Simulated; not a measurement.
We consider antifluorite Na₂Se, described by PBE-D3(BJ) (plane waves, PAW).

Numerical settings: plane-wave cutoff 520 eV, 8×8×8 k mesh, Fermi–Dirac smearing 0.01 eV, scalar-relativistic PAW data made under PBE.

Properties against volume:

| V (Å³/atom) | P (GPa) | direct gap at Γ (eV) |
|---|---|---|
| 23.645 | 1.93 | 2.373 |
| 24.148 | 1.21 | 2.308 |
| 24.651 | 0.57 | 2.246 |
| 25.155 | 0.00 | 2.187 |
| 25.658 | -0.52 | 2.131 |
| 26.161 | -0.98 | 2.077 |
| 26.664 | -1.40 | 2.025 |

A straight line through the gaps at Γ against ln V gives a volume deformation potential dE_g(Γ)/d ln V of -2.9 eV: the gap at Γ widens under compression.

Spin–orbit coupling is not included.
